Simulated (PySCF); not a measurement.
C₂H₂O₂, quintet, at a GFN2-xTB geometry of the parent state (a higher spin typed on purpose: for a closed-shell molecule this is an excited state).

Input for PySCF:
```python
from pyscf import gto, scf, dft

mol = gto.M(
    atom='''
C     0.02026430    0.75833993    0.00748046
C    -0.02026430   -0.75833993   -0.00748046
O     1.03960208    1.38537393    0.03158832
H    -0.97907997    1.22841153   -0.00597192
O    -1.03960208   -1.38537393   -0.03158832
H     0.97907997   -1.22841153    0.00597192
''',
    basis='def2-sv(p)',
    spin=4,
    verbose=4,
)

mf = dft.UKS(mol)
mf.xc = 'tpss'
mf.kernel()
mf.analyze()
```

Task: What does this run give for the <S^2>, nuclear repulsion energy?

Result: 
- <S^2> = 6.008
- nuclear repulsion energy = 102.2268 Eh

The <S^2> belongs to the state on which the SCF converged, which isn't shown to be the lowest quintet. The nuclear repulsion energy depends only on the nuclei and their positions.
